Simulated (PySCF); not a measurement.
**ClH4PSi: core binding energies at several levels of theory**

Aim: compute the core binding energies of ClH4PSi (`P[SiH2]Cl`) at several levels, and see how far they spread and what each costs.

The runs use PySCF 2.14.0, with density-fitted response routines of our own; the level of theory stands in each step. All values are computed, except where a source is named. Atoms count from 0, in the outputs and in this text.

## 1. Starting geometry

7 atoms, charge 0, multiplicity 1; geometry from: GFN2-xTB. The atoms were then displaced at random by about 0.01 Å, so the start is not that level's minimum.

Bonds of the start (Å): P0–Si1 2.27, Si1–Cl2 2.02, P0–H3 1.36, P0–H4 1.38, Si1–H5 1.47, Si1–H6 1.46.

## 2. Relaxing the molecule at PBE0-D3(BJ)/def2-SVP

What the job is given:

```
{"job": {"xc": "PBE0", "basis": "def2-SVP", "d3": "d3bj", "grid": 1, "shake": 0.01, "kind": "geom"}, "charge": 0, "multiplicity": 1}
P      1.355720    -0.178120    -0.671320
Si    -0.766620     0.212130     0.027030
Cl    -1.938980    -1.259250    -0.718170
H      1.593670    -1.244550     0.139830
H      1.905780     0.718220     0.217130
H     -1.201820     1.500800    -0.528180
H     -0.913800     0.221670     1.483760
```

The run is started by

```
> OMP_NUM_THREADS=1 python probes_run.py task.json out
```

This one command runs all jobs of the session in turn.

The program printed:

```text
step   0  E = -1092.74518056  max force = 0.034854
step   1  E = -1092.74939708  max force = 0.008506
step   2  E = -1092.74984460  max force = 0.002962
step   3  E = -1092.74989989  max force = 0.000706
step   4  E = -1092.74990397  max force = 0.000507
step   5  E = -1092.74989773  max force = 0.001138
step   6  E = -1092.74989395  max force = 0.001242
step   7  E = -1092.74989774  max force = 0.000681
step   8  E = -1092.74989774  max force = 0.000755
step   9  E = -1092.74990065  max force = 0.000455
step  10  E = -1092.74990323  max force = 0.000274
optimisation converged
```

Wall time 16 s (1 thread of Arm Neoverse V1, shared host); peak memory 0.32 GiB.

Step by step:

```
step  energy from step 0 (eV)  largest force component (eV/Å)
   0                   0.0000                          1.7923
   1                  -0.1147                          0.4374
   2                  -0.1269                          0.1523
   3                  -0.1284                          0.0363
   4                  -0.1285                          0.0261
   5                  -0.1284                          0.0585
   6                  -0.1283                          0.0639
   7                  -0.1284                          0.0350
   8                  -0.1284                          0.0388
   9                  -0.1284                          0.0234
  10                  -0.1285                          0.0141
```

Distances of close pairs at the start and the end, largest changes first:

```
   bond  before (Å)  after (Å)  change (Å)
  P0–H3       1.361      1.429      +0.069
  P0–H4       1.377      1.432      +0.056
Si1–Cl2       2.024      2.071      +0.048
 Si1–H6       1.464      1.491      +0.027
 Si1–H5       1.469      1.490      +0.021
 P0–Si1       2.268      2.257      -0.011
```

The final coordinates are the input of the step that follows.

```
                         at the end point                 value
  point group (found at 0.08 Å tolerance)                    C1
rotational constants (GHz, main isotopes)  11.644, 2.323, 2.012
                        dipole moment (D)                  1.81
```

## 3. Core-electron binding energies: SCAN, X2C

What the job is given:

```
{"job": {"kind": "xps"}, "charge": 0, "multiplicity": 1}
P     -0.143821    -1.289114    -1.810786
Si    -2.203127    -0.864354    -0.989599
Cl    -3.500842    -2.311877    -1.704339
H      0.076442    -2.372399    -0.904532
H      0.449065    -0.322324    -0.936045
H     -2.650655     0.466089    -1.490394
H     -2.275473    -0.887173     0.499270
```

Method: delta-SCF UKS SCAN, pcX-2 on the ionised atom, pcseg-1 elsewhere, spin-free X2C.

The program printed:

```text
ground state, core basis on atom 0 (P), 116 functions
  cycle   1  E = -1096.16702550  |g| = 2.58e-01
  cycle   2  E = -1096.15627503  |g| = 3.07e-01
  cycle   3  E = -1096.18682986  |g| = 4.11e-02
  cycle   4  E = -1096.18734843  |g| = 1.45e-02
  cycle   5  E = -1096.18740942  |g| = 3.36e-03
  cycle   6  E = -1096.18741401  |g| = 7.33e-04
  cycle   7  E = -1096.18741120  |g| = 1.54e-04
  E(ground) = -1096.21451541 Eh
hole in P 1s of atom 0
  cycle   1  E = -1016.01432970  |g| = 4.72e+00
  cycle   2  E = -1014.19150581  |g| = 2.58e+00
  cycle   3  E = -1011.95862855  |g| = 2.12e+00
  cycle   4  E = -1017.09079553  |g| = 3.28e-01
  cycle   5  E = -1017.05027034  |g| = 4.12e-01
  cycle   6  E = -1017.16412531  |g| = 3.48e-02
  cycle   7  E = -1017.16469063  |g| = 1.45e-02
  cycle   8  E = -1017.16481145  |g| = 3.54e-03
  cycle   9  E = -1017.16481813  |g| = 9.99e-04
  cycle  10  E = -1017.16481976  |g| = 2.73e-04
  E(ion) = -1017.19227315 Eh   <S^2> = 0.7520   hole on atom = 1.000   binding energy = 2150.305 eV
hole in P 2p of atom 0
  cycle   1  E = -1090.75204935  |g| = 1.38e+00
  cycle   2  E = -1089.30493798  |g| = 1.75e+00
  cycle   3  E = -1090.89838993  |g| = 5.40e-01
  cycle   4  E = -1091.13523498  |g| = 1.16e-01
  cycle   5  E = -1091.14039203  |g| = 5.07e-02
  cycle   6  E = -1091.14193890  |g| = 1.99e-02
  cycle   7  E = -1091.14220135  |g| = 6.32e-03
  cycle   8  E = -1091.14222583  |g| = 2.14e-03
  cycle   9  E = -1091.14222818  |g| = 7.61e-04
  cycle  10  E = -1091.14222951  |g| = 4.36e-04
  E(ion) = -1091.17970828 Eh   <S^2> = 0.7536   hole on atom = 1.002   binding energy = 137.004 eV
  2p3/2 = 136.771 eV   2p1/2 = 137.662 eV
ground state, core basis on atom 1 (Si), 116 functions
  cycle   1  E = -1096.16936613  |g| = 2.90e-01
  cycle   2  E = -1096.16917954  |g| = 5.53e-02
  cycle   3  E = -1096.16899484  |g| = 5.37e-02
  cycle   4  E = -1096.17002492  |g| = 6.51e-03
  cycle   5  E = -1096.17003531  |g| = 6.70e-04
  cycle   6  E = -1096.17003560  |g| = 1.50e-04
  E(ground) = -1096.18563696 Eh
hole in Si 1s of atom 1
  cycle   1  E = -1027.19325081  |g| = 4.35e+00
  cycle   2  E = -1026.85624304  |g| = 2.33e+00
  cycle   3  E = -1027.40933654  |g| = 1.07e+00
  cycle   4  E = -1028.15746416  |g| = 3.87e-01
  cycle   5  E = -1028.25732576  |g| = 6.78e-02
  cycle   6  E = -1028.25912540  |g| = 3.66e-02
  cycle   7  E = -1028.26010717  |g| = 9.50e-03
  cycle   8  E = -1028.26017502  |g| = 2.55e-03
  cycle   9  E = -1028.26017979  |g| = 1.15e-03
  cycle  10  E = -1028.26017948  |g| = 3.29e-04
  E(ion) = -1028.28174340 Eh   <S^2> = 0.7527   hole on atom = 1.000   binding energy = 1847.759 eV
hole in Si 2p of atom 1
  cycle   1  E = -1091.85349422  |g| = 1.24e+00
  cycle   2  E = -1091.37389661  |g| = 1.36e+00
  cycle   3  E = -1092.05964066  |g| = 4.14e-01
  cycle   4  E = -1092.17687193  |g| = 1.13e-01
  cycle   5  E = -1092.18510104  |g| = 2.69e-02
  cycle   6  E = -1092.18560029  |g| = 9.60e-03
  cycle   7  E = -1092.18566331  |g| = 2.44e-03
  cycle   8  E = -1092.18566922  |g| = 9.05e-04
  cycle   9  E = -1092.18566961  |g| = 3.03e-04
  E(ion) = -1092.21061319 Eh   <S^2> = 0.7521   hole on atom = 1.003   binding energy = 108.166 eV
  2p3/2 = 107.906 eV   2p1/2 = 108.532 eV
ground state, core basis on atom 2 (Cl), 116 functions
  cycle   1  E = -1096.25979889  |g| = 4.85e-01
  cycle   2  E = -1096.25983807  |g| = 5.02e-02
  cycle   3  E = -1096.25960414  |g| = 4.74e-02
  cycle   4  E = -1096.26022677  |g| = 9.98e-03
  cycle   5  E = -1096.26025688  |g| = 2.21e-03
  cycle   6  E = -1096.26025571  |g| = 2.71e-04
  E(ground) = -1096.30071521 Eh
hole in Cl 1s of atom 2
  cycle   1  E = -991.05771969  |g| = 5.47e+00
  cycle   2  E = -991.61812650  |g| = 2.11e+00
  cycle   3  E = -992.10589826  |g| = 6.42e-01
  cycle   4  E = -992.27851797  |g| = 1.88e-01
  cycle   5  E = -992.29898581  |g| = 6.21e-02
  cycle   6  E = -992.30145463  |g| = 2.60e-02
  cycle   7  E = -992.30188687  |g| = 8.82e-03
  cycle   8  E = -992.30193113  |g| = 1.85e-03
  cycle   9  E = -992.30193314  |g| = 3.73e-04
  E(ion) = -992.35005345 Eh   <S^2> = 0.7520   hole on atom = 1.000   binding energy = 2828.642 eV
hole in Cl 2p of atom 2
  cycle   1  E = -1088.19419575  |g| = 1.70e+00
  cycle   2  E = -1088.25904736  |g| = 1.21e+00
  cycle   3  E = -1088.63440803  |g| = 1.86e-01
  cycle   4  E = -1088.65093542  |g| = 9.88e-02
  cycle   5  E = -1088.65819506  |g| = 3.28e-02
  cycle   6  E = -1088.65890597  |g| = 8.51e-03
  cycle   7  E = -1088.65895223  |g| = 2.41e-03
  cycle   8  E = -1088.65895491  |g| = 3.51e-04
  E(ion) = -1088.70715017 Eh   <S^2> = 0.7517   hole on atom = 1.001   binding energy = 206.631 eV
  2p3/2 = 206.048 eV   2p1/2 = 207.702 eV
```

Wall time 12 s (1 thread of Arm Neoverse V1, shared host); peak memory 0.36 GiB.

Binding energies by hole, beside the orbital energy of the ground state; the difference holds orbital relaxation and, for a density functional, its self-interaction error:

```
       hole  stands for                   environment  ΔSCF (eV; 2p as the shell's mean)  −ε (eV)   ⟨S²⟩
  P1s on P0          P0  phosphorus bonded to Si, 2 H                            2150.30   2093.1  0.752
  P2p on P0          P0  phosphorus bonded to Si, 2 H                             137.07    126.1  0.754
Si1s on Si1         Si1  silicon bonded to Cl, P, 2 H                            1847.76   1794.8  0.753
Si2p on Si1         Si1  silicon bonded to Cl, P, 2 H                             108.11     97.5  0.752
Cl1s on Cl2         Cl2         chlorine bonded to Si                            2828.64   2763.7  0.752
Cl2p on Cl2         Cl2         chlorine bonded to Si                             206.60    193.5  0.752
```

With the spin-orbit splitting: P0 2p3/2 136.77, 2p1/2 137.66 eV; Si1 2p3/2 107.91, 2p1/2 108.53 eV; Cl2 2p3/2 206.05, 2p1/2 207.70 eV. The table gives each 2p level as the mean over the whole 2p shell (two parts 2p3/2, one part 2p1/2), which differs a little from the single hole in the log.

## 4. Core holes by ΔSCF: B3LYP, X2C

Same as in step 3 but for these lines:

```diff
@@ -1,2 +1,2 @@
-{"job": {"kind": "xps"}, "charge": 0, "multiplicity": 1}
+{"job": {"kind": "xps", "xc": "B3LYP"}, "charge": 0, "multiplicity": 1}
 P     -0.143821    -1.289114    -1.810786
```

With the program's defaults for keys left out, this is: delta-SCF UKS B3LYP, pcX-2 on the ionised atom, pcseg-1 elsewhere, spin-free X2C.

The program printed:

```text
ground state, core basis on atom 0 (P), 116 functions
  cycle   1  E = -1096.15169712  |g| = 2.56e-01
  cycle   2  E = -1096.14361420  |g| = 3.04e-01
  cycle   3  E = -1096.17342607  |g| = 2.13e-02
  cycle   4  E = -1096.17354843  |g| = 7.56e-03
  cycle   5  E = -1096.17356506  |g| = 2.42e-03
  cycle   6  E = -1096.17356480  |g| = 2.62e-04
  E(ground) = -1096.17371449 Eh
hole in P 1s of atom 0
  cycle   1  E = -1016.07277893  |g| = 4.76e+00
  cycle   2  E = -1016.36419495  |g| = 2.10e+00
  cycle   3  E = -1016.93790314  |g| = 7.00e-01
  cycle   4  E = -1017.18208708  |g| = 2.31e-01
  cycle   5  E = -1017.21509770  |g| = 3.03e-02
  cycle   6  E = -1017.21549048  |g| = 1.56e-02
  cycle   7  E = -1017.21564288  |g| = 3.65e-03
  cycle   8  E = -1017.21565036  |g| = 2.90e-04
  E(ion) = -1017.21578234 Eh   <S^2> = 0.7518   hole on atom = 1.000   binding energy = 2148.555 eV
hole in P 2p of atom 0
  cycle   1  E = -1090.76459672  |g| = 1.37e+00
  cycle   2  E = -1090.74791654  |g| = 1.10e+00
  cycle   3  E = -1091.12633700  |g| = 1.68e-01
  cycle   4  E = -1091.14274766  |g| = 6.82e-02
  cycle   5  E = -1091.14547668  |g| = 1.99e-02
  cycle   6  E = -1091.14572814  |g| = 3.11e-03
  cycle   7  E = -1091.14573452  |g| = 6.38e-04
  cycle   8  E = -1091.14573401  |g| = 1.73e-04
  E(ion) = -1091.14584767 Eh   <S^2> = 0.7524   hole on atom = 1.002   binding energy = 136.815 eV
  2p3/2 = 136.580 eV   2p1/2 = 137.465 eV
ground state, core basis on atom 1 (Si), 116 functions
  cycle   1  E = -1096.14696472  |g| = 1.65e-01
  cycle   2  E = -1096.14702706  |g| = 3.89e-02
  cycle   3  E = -1096.14707847  |g| = 2.60e-02
  cycle   4  E = -1096.14722444  |g| = 4.95e-03
  cycle   5  E = -1096.14723410  |g| = 4.60e-04
  E(ground) = -1096.14730872 Eh
hole in Si 1s of atom 1
  cycle   1  E = -1027.20811546  |g| = 4.39e+00
  cycle   2  E = -1027.17067327  |g| = 2.20e+00
  cycle   3  E = -1027.75573291  |g| = 8.96e-01
  cycle   4  E = -1028.22317173  |g| = 3.32e-01
  cycle   5  E = -1028.29470744  |g| = 4.78e-02
  cycle   6  E = -1028.29566216  |g| = 2.35e-02
  cycle   7  E = -1028.29605937  |g| = 3.31e-03
  cycle   8  E = -1028.29606861  |g| = 6.54e-04
  cycle   9  E = -1028.29606794  |g| = 2.47e-04
  E(ion) = -1028.29616022 Eh   <S^2> = 0.7520   hole on atom = 1.000   binding energy = 1846.324 eV
hole in Si 2p of atom 1
  cycle   1  E = -1091.83842497  |g| = 1.23e+00
  cycle   2  E = -1091.58233918  |g| = 1.21e+00
  cycle   3  E = -1092.10711677  |g| = 3.14e-01
  cycle   4  E = -1092.17164072  |g| = 8.21e-02
  cycle   5  E = -1092.17572217  |g| = 2.04e-02
  cycle   6  E = -1092.17601663  |g| = 3.48e-03
  cycle   7  E = -1092.17602580  |g| = 7.50e-04
  cycle   8  E = -1092.17602715  |g| = 3.46e-04
  E(ion) = -1092.17609386 Eh   <S^2> = 0.7527   hole on atom = 1.002   binding energy = 108.062 eV
  2p3/2 = 107.798 eV   2p1/2 = 108.421 eV
ground state, core basis on atom 2 (Cl), 116 functions
  cycle   1  E = -1096.26362538  |g| = 2.63e-01
  cycle   2  E = -1096.26375883  |g| = 4.25e-02
  cycle   3  E = -1096.26379929  |g| = 2.72e-02
  cycle   4  E = -1096.26396552  |g| = 5.33e-03
  cycle   5  E = -1096.26397836  |g| = 8.99e-04
  cycle   6  E = -1096.26397867  |g| = 9.35e-05
  E(ground) = -1096.26406290 Eh
hole in Cl 1s of atom 2
  cycle   1  E = -991.15562072  |g| = 5.52e+00
  cycle   2  E = -991.80414698  |g| = 2.07e+00
  cycle   3  E = -992.29469805  |g| = 5.39e-01
  cycle   4  E = -992.39408497  |g| = 1.37e-01
  cycle   5  E = -992.40363369  |g| = 2.17e-02
  cycle   6  E = -992.40397317  |g| = 6.42e-03
  cycle   7  E = -992.40400193  |g| = 1.77e-03
  cycle   8  E = -992.40400435  |g| = 1.44e-04
  E(ion) = -992.40411360 Eh   <S^2> = 0.7512   hole on atom = 1.000   binding energy = 2826.173 eV
hole in Cl 2p of atom 2
  cycle   1  E = -1088.22180262  |g| = 1.66e+00
  cycle   2  E = -1088.35814336  |g| = 1.15e+00
  cycle   3  E = -1088.67656097  |g| = 1.08e-01
  cycle   4  E = -1088.68211082  |g| = 5.53e-02
  cycle   5  E = -1088.68431733  |g| = 1.39e-02
  cycle   6  E = -1088.68443418  |g| = 1.88e-03
  cycle   7  E = -1088.68443656  |g| = 4.30e-04
  E(ion) = -1088.68449510 Eh   <S^2> = 0.7520   hole on atom = 1.001   binding energy = 206.251 eV
  2p3/2 = 205.605 eV   2p1/2 = 207.255 eV
```

It took 14 s on 1 thread of Arm Neoverse V1, shared host; peak memory 0.42 GiB.

Binding energies by hole, beside the orbital energy of the ground state; the difference holds orbital relaxation and, for a density functional, its self-interaction error:

```
       hole  stands for                   environment  ΔSCF (eV; 2p as the shell's mean)  −ε (eV)   ⟨S²⟩
  P1s on P0          P0  phosphorus bonded to Si, 2 H                            2148.55   2102.5  0.752
  P2p on P0          P0  phosphorus bonded to Si, 2 H                             136.88    128.3  0.752
Si1s on Si1         Si1  silicon bonded to Cl, P, 2 H                            1846.32   1804.3  0.752
Si2p on Si1         Si1  silicon bonded to Cl, P, 2 H                             108.01    100.1  0.753
Cl1s on Cl2         Cl2         chlorine bonded to Si                            2826.17   2772.0  0.751
Cl2p on Cl2         Cl2         chlorine bonded to Si                             206.16    196.2  0.752
```

With the spin-orbit splitting: P0 2p3/2 136.58, 2p1/2 137.47 eV; Si1 2p3/2 107.80, 2p1/2 108.42 eV; Cl2 2p3/2 205.61, 2p1/2 207.26 eV. The table gives each 2p level as the mean over the whole 2p shell (two parts 2p3/2, one part 2p1/2), which differs a little from the single hole in the log.

## 5. Core holes by ΔSCF: PBE0, X2C

Same as in step 4 but for these lines:

```diff
@@ -1,2 +1,2 @@
-{"job": {"kind": "xps", "xc": "B3LYP"}, "charge": 0, "multiplicity": 1}
+{"job": {"kind": "xps", "xc": "PBE0"}, "charge": 0, "multiplicity": 1}
 P     -0.143821    -1.289114    -1.810786
```

Level: delta-SCF UKS PBE0, pcX-2 on the ionised atom, pcseg-1 elsewhere, spin-free X2C.

The program printed:

```text
ground state, core basis on atom 0 (P), 116 functions
  cycle   1  E = -1095.68362587  |g| = 2.43e-01
  cycle   2  E = -1095.68042814  |g| = 2.64e-01
  cycle   3  E = -1095.70324985  |g| = 1.94e-02
  cycle   4  E = -1095.70334372  |g| = 6.52e-03
  cycle   5  E = -1095.70335569  |g| = 2.04e-03
  cycle   6  E = -1095.70335607  |g| = 1.75e-04
  E(ground) = -1095.70370843 Eh
hole in P 1s of atom 0
  cycle   1  E = -1015.62845305  |g| = 4.75e+00
  cycle   2  E = -1016.09361768  |g| = 1.94e+00
  cycle   3  E = -1016.59583641  |g| = 5.72e-01
  cycle   4  E = -1016.75077732  |g| = 1.81e-01
  cycle   5  E = -1016.77113935  |g| = 2.07e-02
  cycle   6  E = -1016.77133409  |g| = 9.43e-03
  cycle   7  E = -1016.77139038  |g| = 2.42e-03
  cycle   8  E = -1016.77139221  |g| = 2.53e-04
  E(ion) = -1016.77172215 Eh   <S^2> = 0.7518   hole on atom = 1.000   binding energy = 2147.849 eV
hole in P 2p of atom 0
  cycle   1  E = -1090.30312804  |g| = 1.36e+00
  cycle   2  E = -1090.35926067  |g| = 1.00e+00
  cycle   3  E = -1090.67045236  |g| = 1.41e-01
  cycle   4  E = -1090.68200251  |g| = 5.45e-02
  cycle   5  E = -1090.68377433  |g| = 1.41e-02
  cycle   6  E = -1090.68390041  |g| = 2.58e-03
  cycle   7  E = -1090.68390490  |g| = 6.40e-04
  cycle   8  E = -1090.68390544  |g| = 1.73e-04
  E(ion) = -1090.68421372 Eh   <S^2> = 0.7528   hole on atom = 1.002   binding energy = 136.587 eV
  2p3/2 = 136.351 eV   2p1/2 = 137.233 eV
ground state, core basis on atom 1 (Si), 116 functions
  cycle   1  E = -1095.67656094  |g| = 2.09e-01
  cycle   2  E = -1095.67660777  |g| = 2.89e-02
  cycle   3  E = -1095.67660795  |g| = 2.35e-02
  cycle   4  E = -1095.67673793  |g| = 3.16e-03
  cycle   5  E = -1095.67673980  |g| = 2.59e-04
  E(ground) = -1095.67697238 Eh
hole in Si 1s of atom 1
  cycle   1  E = -1026.76721418  |g| = 4.38e+00
  cycle   2  E = -1026.91043669  |g| = 2.04e+00
  cycle   3  E = -1027.43878705  |g| = 7.94e-01
  cycle   4  E = -1027.80394955  |g| = 2.76e-01
  cycle   5  E = -1027.85373423  |g| = 3.58e-02
  cycle   6  E = -1027.85430121  |g| = 1.64e-02
  cycle   7  E = -1027.85449775  |g| = 2.25e-03
  cycle   8  E = -1027.85450113  |g| = 4.68e-04
  E(ion) = -1027.85475582 Eh   <S^2> = 0.7521   hole on atom = 1.000   binding energy = 1845.537 eV
hole in Si 2p of atom 1
  cycle   1  E = -1091.37964830  |g| = 1.22e+00
  cycle   2  E = -1091.21911595  |g| = 1.11e+00
  cycle   3  E = -1091.65956461  |g| = 2.85e-01
  cycle   4  E = -1091.71310657  |g| = 6.76e-02
  cycle   5  E = -1091.71591052  |g| = 1.56e-02
  cycle   6  E = -1091.71608551  |g| = 2.75e-03
  cycle   7  E = -1091.71609086  |g| = 6.87e-04
  cycle   8  E = -1091.71609075  |g| = 3.14e-04
  E(ion) = -1091.71632139 Eh   <S^2> = 0.7534   hole on atom = 1.002   binding energy = 107.775 eV
  2p3/2 = 107.514 eV   2p1/2 = 108.133 eV
ground state, core basis on atom 2 (Cl), 116 functions
  cycle   1  E = -1095.79463160  |g| = 3.24e-01
  cycle   2  E = -1095.79475420  |g| = 3.15e-02
  cycle   3  E = -1095.79477431  |g| = 1.98e-02
  cycle   4  E = -1095.79485479  |g| = 3.87e-03
  cycle   5  E = -1095.79486108  |g| = 5.84e-04
  cycle   6  E = -1095.79486010  |g| = 6.58e-05
  E(ground) = -1095.79494713 Eh
hole in Cl 1s of atom 2
  cycle   1  E = -990.70744395  |g| = 5.51e+00
  cycle   2  E = -991.44192328  |g| = 1.95e+00
  cycle   3  E = -991.88049710  |g| = 4.57e-01
  cycle   4  E = -991.95061503  |g| = 1.11e-01
  cycle   5  E = -991.95686529  |g| = 1.62e-02
  cycle   6  E = -991.95705184  |g| = 4.55e-03
  cycle   7  E = -991.95706691  |g| = 1.30e-03
  cycle   8  E = -991.95706645  |g| = 1.15e-04
  E(ion) = -991.95715629 Eh   <S^2> = 0.7512   hole on atom = 1.000   binding energy = 2825.570 eV
hole in Cl 2p of atom 2
  cycle   1  E = -1087.75838463  |g| = 1.66e+00
  cycle   2  E = -1087.94689428  |g| = 1.06e+00
  cycle   3  E = -1088.21622591  |g| = 8.95e-02
  cycle   4  E = -1088.22013561  |g| = 4.51e-02
  cycle   5  E = -1088.22160194  |g| = 1.04e-02
  cycle   6  E = -1088.22166767  |g| = 1.55e-03
  cycle   7  E = -1088.22166784  |g| = 4.27e-04
  E(ion) = -1088.22171172 Eh   <S^2> = 0.7523   hole on atom = 1.001   binding energy = 206.078 eV
  2p3/2 = 205.434 eV   2p1/2 = 207.080 eV
```

Wall time 13 s (1 thread of Arm Neoverse V1, shared host); peak memory 0.43 GiB.

Binding energies by hole, beside the orbital energy of the ground state; the difference holds orbital relaxation and, for a density functional, its self-interaction error:

```
       hole  stands for                   environment  ΔSCF (eV; 2p as the shell's mean)  −ε (eV)   ⟨S²⟩
  P1s on P0          P0  phosphorus bonded to Si, 2 H                            2147.85   2106.8  0.752
  P2p on P0          P0  phosphorus bonded to Si, 2 H                             136.64    129.3  0.753
Si1s on Si1         Si1  silicon bonded to Cl, P, 2 H                            1845.54   1808.1  0.752
Si2p on Si1         Si1  silicon bonded to Cl, P, 2 H                             107.72    100.9  0.753
Cl1s on Cl2         Cl2         chlorine bonded to Si                            2825.57   2777.1  0.751
Cl2p on Cl2         Cl2         chlorine bonded to Si                             205.98    197.5  0.752
```

With the spin-orbit splitting: P0 2p3/2 136.35, 2p1/2 137.23 eV; Si1 2p3/2 107.51, 2p1/2 108.13 eV; Cl2 2p3/2 205.43, 2p1/2 207.08 eV. The table gives each 2p level as the mean over the whole 2p shell (two parts 2p3/2, one part 2p1/2), which differs a little from the single hole in the log.

(Part 1 of 3 ends here.)
